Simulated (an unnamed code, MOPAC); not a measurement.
Noncovalent pair: CH4O (SMILES CO) (first 6 atoms) with CH5N (SMILES CN); geometry from B3LYP-D3(BJ)/def2-TZVP, rigid monomers moved along the line of their centres of mass till H6···N8 is 3.39 Å.
(charge 0, multiplicity 1):
```xyz
13

C      0.737     0.277     0.262
O      0.502    -0.914     0.981
H     -0.194     0.767    -0.055
H      1.303     0.021    -0.635
H      1.327     1.005     0.836
H      0.008    -0.687     1.796
C      0.239     0.158     5.769
N     -0.973    -0.120     4.991
H      0.746     1.024     5.342
H      0.918    -0.690     5.684
H      0.058     0.355     6.832
H     -1.614     0.664     5.023
H     -1.466    -0.923     5.363
```

Counterpoise-corrected where a basis set is named; no monomer relaxation.

Correlated levels freeze the cores. The state that PM6, PM7 reach isn't checked; PM7 holds dispersion and hydrogen-bond terms.

Programs: unnamed code (Gaussian basis) for Hartree–Fock, density functionals and correlated methods; MOPAC for PM6, PM7 (differences of heats of formation). Each number belongs to the level named beside it.

Q: What interaction energy does CCSD(T)/aug-cc-pVDZ give?

A: -2.0 kcal/mol

Q: Estimate the interaction energy that PM6 returns for this input.

A: -1.3 kcal/mol

Q: What is the computed interaction energy (PM7)?

A: -2.8 kcal/mol

The unnamed code is a quantum-chemistry and plane-wave program.
